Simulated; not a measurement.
AlH5SSi, SMILES `[AlH2][SiH2]S`. Total charge 0; spin multiplicity 1.

```csv
atom,x (Å),y (Å),z (Å)
Al1,0.811,1.074,1.232
Si2,-0.040,-0.186,-0.699
S3,-1.536,-1.542,0.036
H4,0.242,0.804,2.688
H5,1.942,2.167,1.012
H6,1.048,-0.943,-1.386
H7,-0.628,0.718,-1.731
H8,-1.838,-2.091,-1.153
```

Question: List the harmonic frequencies (cm⁻¹, unscaled) at PBE0-D4/def2-TZVP. (Estimate.)

Answer: Computed: 64, 97, 191, 363, 363, 414, 515, 571, 665, 677, 755, 823, 939, 1914, 1929, 2180, 2183, 2700.

Question: Is this a minimum?

Answer: Yes, all 18 modes are real.

Question: Give the ideal-gas thermochemistry at 298.15 K and 1 bar (rigid rotor, harmonic oscillator; point group Cs, symmetry number 1).

Answer: Zero-point energy 103.7 kJ/mol; H(298) − E = 124.1 kJ/mol; entropy 341.0 J/(mol·K), of which translation 165.3, rotation 110.5, vibration 65.2; G(298) − E = 22.4 kJ/mol. Modes under 100 cm⁻¹ are hindered rotations or soft bends, so the harmonic entropy is rough.

Question: And at 400, 500, 600, 800 and 1000 K?

Answer: 
| T (K) | H − E (kJ/mol) | S (J/mol/K) | G − E (kJ/mol) |
| --- | --- | --- | --- |
| 400 | 135.1 | 372.8 | -14.0 |
| 500 | 147.2 | 399.7 | -52.6 |
| 600 | 160.2 | 423.4 | -93.8 |
| 800 | 188.3 | 463.7 | -182.7 |
| 1000 | 218.5 | 497.4 | -278.9 |

Wall-clock times of runs on this molecule (8 atoms): PBE0-D4/def2-TZVP relaxation, 36 s; PBE0-D4/def2-TZVP vibrational analysis, 91 s. They ran on 2 threads of Arm Neoverse V1. The hosts were shared with other jobs. The program was a development build.
